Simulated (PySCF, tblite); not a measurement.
# C₅H₈O: tautomers, part 3 of 4

tblite 0.8.0 and PySCF 2.14.0. Atoms count from 0. Earlier steps stand in the parts before.

### Step 22. Single point (C₅H₈O, OC1=CCCC1): PBE0-D3(BJ)/6-31G*

Geometry: PBE0-D3(BJ)/def2-SVP.

The job: settings as JSON, then the geometry in Å.

```
{"job": {"kind": "sp", "xc": "PBE0", "basis": "6-31G*", "d3": "d3bj", "grid": 2}, "charge": 0, "multiplicity": 1}
O      2.405907     0.417712     0.299134
C      1.075366     0.303344     0.114152
C      0.240786     1.302027    -0.207341
C     -1.181686     0.819345    -0.225892
C     -1.027627    -0.713029    -0.265194
C      0.350620    -0.994580     0.345406
H      2.782188    -0.459233     0.419476
H      0.550523     2.336400    -0.362153
H     -1.725788     1.145970     0.681816
H     -1.764487     1.197428    -1.082216
H     -1.843232    -1.247218     0.243772
H     -1.024673    -1.044631    -1.315420
H      0.296641    -1.206813     1.430546
H      0.860416    -1.857210    -0.120066
```

The program printed:

```text
coarse grid: 11480 points
cycle   1  E = -270.2075186858  dE =  8.562e-01  |g| = 6.077e-01  |ddm| = 3.426e+00
cycle   2  E = -270.1764067446  dE =  3.111e-02  |g| = 7.387e-01  |ddm| = 1.195e+00
cycle   3  E = -270.2875319197  dE = -1.111e-01  |g| = 6.836e-02  |ddm| = 6.693e-01
cycle   4  E = -270.2883735955  dE = -8.417e-04  |g| = 3.019e-02  |ddm| = 8.527e-02
cycle   5  E = -270.2885921957  dE = -2.186e-04  |g| = 5.322e-03  |ddm| = 3.391e-02
cycle   6  E = -270.2885961506  dE = -3.955e-06  |g| = 3.556e-03  |ddm| = 7.953e-03
cycle   7  E = -270.2885992639  dE = -3.113e-06  |g| = 3.852e-04  |ddm| = 3.584e-03
final grid: 110224 points
cycle   8  E = -270.2353162387  dE = -2.133e-05  |g| = 8.942e-03  |ddm| = 2.196e-02
cycle   9  E = -270.2352989000  dE =  1.734e-05  |g| = 1.273e-02  |ddm| = 2.016e-02
cycle  10  E = -270.2353355889  dE = -3.669e-05  |g| = 1.286e-03  |ddm| = 1.179e-02
cycle  11  E = -270.2353359461  dE = -3.571e-07  |g| = 2.634e-04  |ddm| = 1.345e-03
cycle  12  E = -270.2353359605  dE = -1.441e-08  |g| = 1.108e-04  |ddm| = 3.382e-04
cycle  13  E = -270.2353359634  dE = -2.934e-09  |g| = 2.626e-05  |ddm| = 1.228e-04
converged SCF energy = -270.2353359634
```

Wall time 5.9 s (1 thread of Arm Neoverse N1, shared host).

### Step 23. Tautomers: PBE0-D3(BJ)/6-31G*

This step combines the energies above: geometries from PBE0-D3(BJ)/def2-SVP, zero-point and thermal terms from PBE0-D3(BJ)/def2-SVP.

The job: settings as JSON, then the geometry in Å.

```
{"job": {"kind": "ta", "tautomers": ["OC1=CCCC1"], "geom": {"xc": "PBE0", "basis": "def2-SVP", "d3": "d3bj", "grid": 1}, "hess": 1, "level": {"xc": "PBE0", "basis": "6-31G*", "d3": "d3bj"}}, "charge": 0, "multiplicity": 1}
O      0.979693     2.184791    -0.893447
C      0.520096     1.158508    -0.468900
C      1.307683    -0.096940    -0.114832
C      0.252018    -1.186390     0.049175
C     -0.974094    -0.429782     0.579625
C     -0.954247     0.885134    -0.194914
H      2.095232    -0.291186    -0.856434
H      1.815815     0.110729     0.844297
H      0.566913    -2.008901     0.707050
H      0.017040    -1.629404    -0.933411
H     -0.848075    -0.231190     1.657331
H     -1.910169    -0.994281     0.463182
H     -1.443267     0.777452    -1.179699
H     -1.426934     1.745113     0.300490
```

Output (the driver's rows laid out field by field):

```text
tautomers, PBE0-D3(BJ)/6-31G* // PBE0-D3(BJ)/def2-SVP

row 1
  formula                 C5H8O
  charge                  0
  multiplicity            1
  smiles                  O=C1CCCC1
  kept                    yes
  pieces                  1
  point_group             C1
  electronic              0.0
  enthalpy                0.0
  free_energy             0.0
  share_gas               1.0

row 2
  formula                 C5H8O
  charge                  0
  multiplicity            1
  smiles                  OC1=CCCC1
  kept                    yes
  pieces                  1
  point_group             C1
  electronic              77.05
  enthalpy                78.54
  free_energy             78.04
  share_gas               2.128e-14
```

Run time: 11 s. Hardware: 1 thread of Arm Neoverse N1, shared host.

Energies above the first form (kJ/mol, gas phase, 298 K for the thermal columns):

| no. | tautomer | electronic | enthalpy | free energy |
| --- | --- | --- | --- | --- |
| form 0 | O=C1CCCC1 | 0.0 | 0.0 | 0.0 |
| form 1 | OC1=CCCC1 | 77.0 | 78.5 | 78.0 |

Shares at 298 K in the gas phase: 0: 100 %, 1: 0 %.

### Step 24. Single point (C5H8O): LDA/def2-TZVP

Geometry: PBE0-D3(BJ)/def2-SVP.

Settings changed since step 23:

```diff
@@ -1,2 +1,2 @@
-{"job": {"kind": "ta", "tautomers": ["OC1=CCCC1"], "geom": {"xc": "PBE0", "basis": "def2-SVP", "d3": "d3bj", "grid": 1}, "hess": 1, "level": {"xc": "PBE0", "basis": "6-31G*", "d3": "d3bj"}}, "charge": 0, "multiplicity": 1}
+{"job": {"kind": "sp", "xc": "LDA", "basis": "def2-TZVP", "grid": 2}, "charge": 0, "multiplicity": 1}
 O      0.979693     2.184791    -0.893447
```

The program printed:

```text
coarse grid: 11480 points
cycle   1  E = -268.1401795578  dE =  6.140e-01  |g| = 9.402e-01  |ddm| = 2.850e+00
cycle   2  E = -267.2701054752  dE =  8.701e-01  |g| = 2.206e+00  |ddm| = 1.981e+01
cycle   3  E = -268.2776178781  dE = -1.008e+00  |g| = 4.590e-01  |ddm| = 1.878e+01
cycle   4  E = -268.3219061455  dE = -4.429e-02  |g| = 1.246e-01  |ddm| = 4.350e-01
cycle   5  E = -268.3253657442  dE = -3.460e-03  |g| = 2.598e-02  |ddm| = 1.101e-01
cycle   6  E = -268.3255071795  dE = -1.414e-04  |g| = 8.870e-03  |ddm| = 4.092e-02
cycle   7  E = -268.3255247836  dE = -1.760e-05  |g| = 2.246e-03  |ddm| = 1.591e-02
cycle   8  E = -268.3255259741  dE = -1.191e-06  |g| = 2.133e-04  |ddm| = 2.055e-03
final grid: 110224 points
cycle   9  E = -268.3232235956  dE = -9.547e-05  |g| = 4.250e-03  |ddm| = 9.428e-02
cycle  10  E = -268.3232154972  dE =  8.098e-06  |g| = 7.127e-03  |ddm| = 1.535e-02
cycle  11  E = -268.3232281176  dE = -1.262e-05  |g| = 9.552e-04  |ddm| = 7.301e-03
cycle  12  E = -268.3232282142  dE = -9.659e-08  |g| = 6.623e-04  |ddm| = 2.622e-03
cycle  13  E = -268.3232282936  dE = -7.936e-08  |g| = 7.581e-05  |ddm| = 8.668e-04
cycle  14  E = -268.3232282947  dE = -1.105e-09  |g| = 3.074e-05  |ddm| = 1.253e-04
converged SCF energy = -268.3232282947
```

Run time: 34 s. Hardware: 1 thread of Arm Neoverse N1, shared host.

### Step 25. Single point (C₅H₈O, OC1=CCCC1): LDA/def2-TZVP

Geometry: PBE0-D3(BJ)/def2-SVP.

The job: settings as JSON, then the geometry in Å.

```
{"job": {"kind": "sp", "xc": "LDA", "basis": "def2-TZVP", "grid": 2}, "charge": 0, "multiplicity": 1}
O      2.405907     0.417712     0.299134
C      1.075366     0.303344     0.114152
C      0.240786     1.302027    -0.207341
C     -1.181686     0.819345    -0.225892
C     -1.027627    -0.713029    -0.265194
C      0.350620    -0.994580     0.345406
H      2.782188    -0.459233     0.419476
H      0.550523     2.336400    -0.362153
H     -1.725788     1.145970     0.681816
H     -1.764487     1.197428    -1.082216
H     -1.843232    -1.247218     0.243772
H     -1.024673    -1.044631    -1.315420
H      0.296641    -1.206813     1.430546
H      0.860416    -1.857210    -0.120066
```

The program printed:

```text
coarse grid: 11480 points
cycle   1  E = -268.1541071075  dE =  6.625e-01  |g| = 8.394e-01  |ddm| = 2.946e+00
cycle   2  E = -267.8278290385  dE =  3.263e-01  |g| = 1.489e+00  |ddm| = 3.448e+00
cycle   3  E = -268.3058772695  dE = -4.780e-01  |g| = 1.194e-01  |ddm| = 2.798e+00
cycle   4  E = -268.3068466808  dE = -9.694e-04  |g| = 9.522e-02  |ddm| = 1.669e-01
cycle   5  E = -268.3087393630  dE = -1.893e-03  |g| = 1.661e-02  |ddm| = 9.970e-02
cycle   6  E = -268.3087897061  dE = -5.034e-05  |g| = 7.213e-03  |ddm| = 2.290e-02
cycle   7  E = -268.3088009076  dE = -1.120e-05  |g| = 2.281e-03  |ddm| = 7.621e-03
cycle   8  E = -268.3088020773  dE = -1.170e-06  |g| = 9.243e-04  |ddm| = 2.633e-03
final grid: 110224 points
cycle   9  E = -268.3057500912  dE = -9.223e-05  |g| = 5.523e-03  |ddm| = 1.055e-01
cycle  10  E = -268.3057355119  dE =  1.458e-05  |g| = 9.448e-03  |ddm| = 1.414e-02
cycle  11  E = -268.3057568440  dE = -2.133e-05  |g| = 1.708e-03  |ddm| = 8.894e-03
cycle  12  E = -268.3057574603  dE = -6.163e-07  |g| = 6.748e-04  |ddm| = 2.095e-03
cycle  13  E = -268.3057575706  dE = -1.103e-07  |g| = 8.268e-05  |ddm| = 7.350e-04
cycle  14  E = -268.3057575720  dE = -1.349e-09  |g| = 3.285e-05  |ddm| = 9.581e-05
converged SCF energy = -268.3057575720
```

Wall time 34 s (1 thread of Arm Neoverse N1, shared host).

### Step 26. Tautomers: LDA/def2-TZVP

This step combines the energies above: geometries from PBE0-D3(BJ)/def2-SVP, zero-point and thermal terms from PBE0-D3(BJ)/def2-SVP.

The job: settings as JSON, then the geometry in Å.

```
{"job": {"kind": "ta", "tautomers": ["OC1=CCCC1"], "geom": {"xc": "PBE0", "basis": "def2-SVP", "d3": "d3bj", "grid": 1}, "hess": 1, "level": {"xc": "LDA", "basis": "def2-TZVP"}}, "charge": 0, "multiplicity": 1}
O      0.979693     2.184791    -0.893447
C      0.520096     1.158508    -0.468900
C      1.307683    -0.096940    -0.114832
C      0.252018    -1.186390     0.049175
C     -0.974094    -0.429782     0.579625
C     -0.954247     0.885134    -0.194914
H      2.095232    -0.291186    -0.856434
H      1.815815     0.110729     0.844297
H      0.566913    -2.008901     0.707050
H      0.017040    -1.629404    -0.933411
H     -0.848075    -0.231190     1.657331
H     -1.910169    -0.994281     0.463182
H     -1.443267     0.777452    -1.179699
H     -1.426934     1.745113     0.300490
```

Output (the driver's rows laid out field by field):

```text
tautomers, LDA/def2-TZVP // PBE0-D3(BJ)/def2-SVP

row 1
  formula                 C5H8O
  charge                  0
  multiplicity            1
  smiles                  O=C1CCCC1
  kept                    yes
  pieces                  1
  point_group             C1
  electronic              0.0
  enthalpy                0.0
  free_energy             0.0
  share_gas               1.0

row 2
  formula                 C5H8O
  charge                  0
  multiplicity            1
  smiles                  OC1=CCCC1
  kept                    yes
  pieces                  1
  point_group             C1
  electronic              45.87
  enthalpy                47.37
  free_energy             46.86
  share_gas               6.173e-09
```

Wall time 68 s (1 thread of Arm Neoverse N1, shared host).

Energies above the first form (kJ/mol, gas phase, 298 K for the thermal columns):

| no. | tautomer | electronic | enthalpy | free energy |
| --- | --- | --- | --- | --- |
| form 0 | O=C1CCCC1 | 0.0 | 0.0 | 0.0 |
| form 1 | OC1=CCCC1 | 45.9 | 47.4 | 46.9 |

Shares at 298 K in the gas phase: 0: 100 %, 1: 0 %.

### Step 27. Single point (C₅H₈O): HSE06/def2-TZVP

Geometry: PBE0-D3(BJ)/def2-SVP.

Settings changed since step 26:

```diff
@@ -1,2 +1,2 @@
-{"job": {"kind": "ta", "tautomers": ["OC1=CCCC1"], "geom": {"xc": "PBE0", "basis": "def2-SVP", "d3": "d3bj", "grid": 1}, "hess": 1, "level": {"xc": "LDA", "basis": "def2-TZVP"}}, "charge": 0, "multiplicity": 1}
+{"job": {"kind": "sp", "xc": "HSE06", "basis": "def2-TZVP", "grid": 2}, "charge": 0, "multiplicity": 1}
 O      0.979693     2.184791    -0.893447
```

The program printed:

```text
coarse grid: 11480 points
cycle   1  E = -270.2597623692  dE =  7.549e-01  |g| = 8.101e-01  |ddm| = 2.750e+00
cycle   2  E = -269.8356777055  dE =  4.241e-01  |g| = 1.677e+00  |ddm| = 8.272e+00
cycle   3  E = -270.3811774564  dE = -5.455e-01  |g| = 2.242e-01  |ddm| = 7.272e+00
cycle   4  E = -270.3921139515  dE = -1.094e-02  |g| = 7.274e-02  |ddm| = 2.366e-01
cycle   5  E = -270.3933435416  dE = -1.230e-03  |g| = 1.057e-02  |ddm| = 5.640e-02
cycle   6  E = -270.3933654042  dE = -2.186e-05  |g| = 3.752e-03  |ddm| = 1.006e-02
cycle   7  E = -270.3933691248  dE = -3.721e-06  |g| = 9.223e-04  |ddm| = 7.083e-03
final grid: 110224 points
cycle   8  E = -270.3808316819  dE = -8.516e-05  |g| = 6.031e-03  |ddm| = 8.181e-02
cycle   9  E = -270.3808137336  dE =  1.795e-05  |g| = 1.105e-02  |ddm| = 1.194e-02
cycle  10  E = -270.3808391138  dE = -2.538e-05  |g| = 1.907e-03  |ddm| = 1.028e-02
cycle  11  E = -270.3808397951  dE = -6.813e-07  |g| = 2.806e-04  |ddm| = 3.579e-03
cycle  12  E = -270.3808398119  dE = -1.684e-08  |g| = 6.290e-05  |ddm| = 3.723e-04
cycle  13  E = -270.3808398128  dE = -8.130e-10  |g| = 2.245e-05  |ddm| = 1.110e-04
converged SCF energy = -270.3808398128
```

Run time: 47 s. Hardware: 1 thread of Arm Neoverse N1, shared host; peak memory 0.68 GiB.

### Step 28. Single point (C5H8O, OC1=CCCC1): HSE06/def2-TZVP

Geometry: PBE0-D3(BJ)/def2-SVP.

The job: settings as JSON, then the geometry in Å.

```
{"job": {"kind": "sp", "xc": "HSE06", "basis": "def2-TZVP", "grid": 2}, "charge": 0, "multiplicity": 1}
O      2.405907     0.417712     0.299134
C      1.075366     0.303344     0.114152
C      0.240786     1.302027    -0.207341
C     -1.181686     0.819345    -0.225892
C     -1.027627    -0.713029    -0.265194
C      0.350620    -0.994580     0.345406
H      2.782188    -0.459233     0.419476
H      0.550523     2.336400    -0.362153
H     -1.725788     1.145970     0.681816
H     -1.764487     1.197428    -1.082216
H     -1.843232    -1.247218     0.243772
H     -1.024673    -1.044631    -1.315420
H      0.296641    -1.206813     1.430546
H      0.860416    -1.857210    -0.120066
```

The program printed:

```text
coarse grid: 11480 points
cycle   1  E = -270.2811701187  dE =  8.043e-01  |g| = 6.588e-01  |ddm| = 2.845e+00
cycle   2  E = -270.2035061114  dE =  7.766e-02  |g| = 9.178e-01  |ddm| = 1.805e+00
cycle   3  E = -270.3707948299  dE = -1.673e-01  |g| = 7.408e-02  |ddm| = 1.273e+00
cycle   4  E = -270.3714592731  dE = -6.644e-04  |g| = 4.492e-02  |ddm| = 9.262e-02
cycle   5  E = -270.3719178968  dE = -4.586e-04  |g| = 6.529e-03  |ddm| = 4.612e-02
cycle   6  E = -270.3719266097  dE = -8.713e-06  |g| = 1.583e-03  |ddm| = 8.471e-03
final grid: 110224 points
cycle   7  E = -270.3588718276  dE = -8.600e-05  |g| = 6.599e-03  |ddm| = 8.911e-02
cycle   8  E = -270.3588601813  dE =  1.165e-05  |g| = 9.442e-03  |ddm| = 1.477e-02
cycle   9  E = -270.3588818727  dE = -2.169e-05  |g| = 1.208e-03  |ddm| = 8.991e-03
cycle  10  E = -270.3588821862  dE = -3.135e-07  |g| = 4.863e-04  |ddm| = 1.548e-03
cycle  11  E = -270.3588821861  dE =  9.402e-11  |g| = 1.304e-04  |ddm| = 5.309e-04
cycle  12  E = -270.3588821899  dE = -3.773e-09  |g| = 4.221e-05  |ddm| = 1.351e-04
converged SCF energy = -270.3588821899
```

Wall time 44 s (1 thread of Arm Neoverse N1, shared host); peak memory 0.68 GiB.

### Step 29. Tautomers: HSE06/def2-TZVP

This step combines the energies above: geometries from PBE0-D3(BJ)/def2-SVP, zero-point and thermal terms from PBE0-D3(BJ)/def2-SVP.

The job: settings as JSON, then the geometry in Å.

```
{"job": {"kind": "ta", "tautomers": ["OC1=CCCC1"], "geom": {"xc": "PBE0", "basis": "def2-SVP", "d3": "d3bj", "grid": 1}, "hess": 1, "level": {"xc": "HSE06", "basis": "def2-TZVP"}}, "charge": 0, "multiplicity": 1}
O      0.979693     2.184791    -0.893447
C      0.520096     1.158508    -0.468900
C      1.307683    -0.096940    -0.114832
C      0.252018    -1.186390     0.049175
C     -0.974094    -0.429782     0.579625
C     -0.954247     0.885134    -0.194914
H      2.095232    -0.291186    -0.856434
H      1.815815     0.110729     0.844297
H      0.566913    -2.008901     0.707050
H      0.017040    -1.629404    -0.933411
H     -0.848075    -0.231190     1.657331
H     -1.910169    -0.994281     0.463182
H     -1.443267     0.777452    -1.179699
H     -1.426934     1.745113     0.300490
```

Output (the driver's rows laid out field by field):

```text
tautomers, HSE06/def2-TZVP // PBE0-D3(BJ)/def2-SVP

row 1
  formula                 C5H8O
  charge                  0
  multiplicity            1
  smiles                  O=C1CCCC1
  kept                    yes
  pieces                  1
  point_group             C1
  electronic              0.0
  enthalpy                0.0
  free_energy             0.0
  share_gas               1.0

row 2
  formula                 C5H8O
  charge                  0
  multiplicity            1
  smiles                  OC1=CCCC1
  kept                    yes
  pieces                  1
  point_group             C1
  electronic              57.65
  enthalpy                59.15
  free_energy             58.64
  share_gas               5.33e-11
```

Run time: 92 s. Hardware: 1 thread of Arm Neoverse N1, shared host; peak memory 0.68 GiB.

Energies above the first form (kJ/mol, gas phase, 298 K for the thermal columns):

| no. | tautomer | electronic | enthalpy | free energy |
| --- | --- | --- | --- | --- |
| form 0 | O=C1CCCC1 | 0.0 | 0.0 | 0.0 |
| form 1 | OC1=CCCC1 | 57.6 | 59.1 | 58.6 |

Shares at 298 K in the gas phase: 0: 100 %, 1: 0 %.

### Step 30. Single point (C5H8O): PBE0-D3(BJ)/def2-SVP

Geometry: PBE0-D3(BJ)/def2-SVP.

Settings changed since step 29:

```diff
@@ -1,2 +1,2 @@
-{"job": {"kind": "ta", "tautomers": ["OC1=CCCC1"], "geom": {"xc": "PBE0", "basis": "def2-SVP", "d3": "d3bj", "grid": 1}, "hess": 1, "level": {"xc": "HSE06", "basis": "def2-TZVP"}}, "charge": 0, "multiplicity": 1}
+{"job": {"kind": "sp", "xc": "PBE0", "basis": "def2-SVP", "d3": "d3bj", "grid": 2}, "charge": 0, "multiplicity": 1}
 O      0.979693     2.184791    -0.893447
```

The program printed:

```text
coarse grid: 11480 points
cycle   1  E = -269.9001362817  dE =  7.623e-01  |g| = 7.674e-01  |ddm| = 3.807e+00
cycle   2  E = -269.5552636244  dE =  3.449e-01  |g| = 1.534e+00  |ddm| = 3.669e+00
cycle   3  E = -270.0196966229  dE = -4.644e-01  |g| = 1.602e-01  |ddm| = 2.810e+00
cycle   4  E = -270.0255762871  dE = -5.880e-03  |g| = 5.536e-02  |ddm| = 2.077e-01
cycle   5  E = -270.0262983851  dE = -7.221e-04  |g| = 8.167e-03  |ddm| = 6.061e-02
cycle   6  E = -270.0263116408  dE = -1.326e-05  |g| = 3.127e-03  |ddm| = 9.967e-03
cycle   7  E = -270.0263138135  dE = -2.173e-06  |g| = 7.358e-04  |ddm| = 5.783e-03
final grid: 110224 points
cycle   8  E = -270.0731887274  dE = -1.186e-05  |g| = 1.169e-02  |ddm| = 3.371e-02
cycle   9  E = -270.0731097010  dE =  7.903e-05  |g| = 2.308e-02  |ddm| = 3.427e-02
cycle  10  E = -270.0732171555  dE = -1.075e-04  |g| = 1.619e-03  |ddm| = 2.510e-02
cycle  11  E = -270.0732177549  dE = -5.994e-07  |g| = 1.487e-04  |ddm| = 1.820e-03
cycle  12  E = -270.0732177601  dE = -5.205e-09  |g| = 3.640e-05  |ddm| = 2.726e-04
converged SCF energy = -270.0732177601
```

Wall time 7 s (1 thread of Arm Neoverse N1, shared host).

### Step 31. Single point (C₅H₈O, OC1=CCCC1): PBE0-D3(BJ)/def2-SVP

Geometry: PBE0-D3(BJ)/def2-SVP.

The job: settings as JSON, then the geometry in Å.

```
{"job": {"kind": "sp", "xc": "PBE0", "basis": "def2-SVP", "d3": "d3bj", "grid": 2}, "charge": 0, "multiplicity": 1}
O      2.405907     0.417712     0.299134
C      1.075366     0.303344     0.114152
C      0.240786     1.302027    -0.207341
C     -1.181686     0.819345    -0.225892
C     -1.027627    -0.713029    -0.265194
C      0.350620    -0.994580     0.345406
H      2.782188    -0.459233     0.419476
H      0.550523     2.336400    -0.362153
H     -1.725788     1.145970     0.681816
H     -1.764487     1.197428    -1.082216
H     -1.843232    -1.247218     0.243772
H     -1.024673    -1.044631    -1.315420
H      0.296641    -1.206813     1.430546
H      0.860416    -1.857210    -0.120066
```

The program printed:

```text
coarse grid: 11480 points
cycle   1  E = -269.9301401828  dE =  8.044e-01  |g| = 5.873e-01  |ddm| = 3.906e+00
cycle   2  E = -269.8971025716  dE =  3.304e-02  |g| = 7.296e-01  |ddm| = 1.417e+00
cycle   3  E = -270.0034565567  dE = -1.064e-01  |g| = 6.570e-02  |ddm| = 8.193e-01
cycle   4  E = -270.0042119400  dE = -7.554e-04  |g| = 3.070e-02  |ddm| = 9.304e-02
cycle   5  E = -270.0044409315  dE = -2.290e-04  |g| = 5.105e-03  |ddm| = 3.923e-02
cycle   6  E = -270.0044447624  dE = -3.831e-06  |g| = 3.214e-03  |ddm| = 9.067e-03
cycle   7  E = -270.0044473174  dE = -2.555e-06  |g| = 4.280e-04  |ddm| = 3.845e-03
final grid: 110224 points
cycle   8  E = -270.0504842860  dE = -2.248e-05  |g| = 9.226e-03  |ddm| = 3.143e-02
cycle   9  E = -270.0504627114  dE =  2.157e-05  |g| = 1.366e-02  |ddm| = 2.332e-02
cycle  10  E = -270.0505040722  dE = -4.136e-05  |g| = 1.225e-03  |ddm| = 1.483e-02
cycle  11  E = -270.0505044131  dE = -3.408e-07  |g| = 2.576e-04  |ddm| = 1.500e-03
cycle  12  E = -270.0505044271  dE = -1.399e-08  |g| = 1.066e-04  |ddm| = 4.088e-04
cycle  13  E = -270.0505044298  dE = -2.704e-09  |g| = 2.271e-05  |ddm| = 1.342e-04
converged SCF energy = -270.0505044298
```

Wall time 7.7 s (1 thread of Arm Neoverse N1, shared host).

### Step 32. Tautomers: PBE0-D3(BJ)/def2-SVP

This step combines the energies above: geometries from PBE0-D3(BJ)/def2-SVP, zero-point and thermal terms from PBE0-D3(BJ)/def2-SVP.

The job: settings as JSON, then the geometry in Å.

```
{"job": {"kind": "ta", "tautomers": ["OC1=CCCC1"], "geom": {"xc": "PBE0", "basis": "def2-SVP", "d3": "d3bj", "grid": 1}, "hess": 1, "level": {"xc": "PBE0", "basis": "def2-SVP", "d3": "d3bj"}}, "charge": 0, "multiplicity": 1}
O      0.979693     2.184791    -0.893447
C      0.520096     1.158508    -0.468900
C      1.307683    -0.096940    -0.114832
C      0.252018    -1.186390     0.049175
C     -0.974094    -0.429782     0.579625
C     -0.954247     0.885134    -0.194914
H      2.095232    -0.291186    -0.856434
H      1.815815     0.110729     0.844297
H      0.566913    -2.008901     0.707050
H      0.017040    -1.629404    -0.933411
H     -0.848075    -0.231190     1.657331
H     -1.910169    -0.994281     0.463182
H     -1.443267     0.777452    -1.179699
H     -1.426934     1.745113     0.300490
```

Output (the driver's rows laid out field by field):

```text
tautomers, PBE0-D3(BJ)/def2-SVP // PBE0-D3(BJ)/def2-SVP

row 1
  formula                 C5H8O
  charge                  0
  multiplicity            1
  smiles                  O=C1CCCC1
  kept                    yes
  pieces                  1
  point_group             C1
  electronic              0.0
  enthalpy                0.0
  free_energy             0.0
  share_gas               1.0

row 2
  formula                 C5H8O
  charge                  0
  multiplicity            1
  smiles                  OC1=CCCC1
  kept                    yes
  pieces                  1
  point_group             C1
  electronic              59.63
  enthalpy                61.13
  free_energy             60.63
  share_gas               2.388e-11
```

Run time: 15 s. Hardware: 1 thread of Arm Neoverse N1, shared host.

Energies above the first form (kJ/mol, gas phase, 298 K for the thermal columns):

| no. | tautomer | electronic | enthalpy | free energy |
| --- | --- | --- | --- | --- |
| form 0 | O=C1CCCC1 | 0.0 | 0.0 | 0.0 |
| form 1 | OC1=CCCC1 | 59.6 | 61.1 | 60.6 |

Shares at 298 K in the gas phase: 0: 100 %, 1: 0 %.

(Continued in part 4 of 4.)
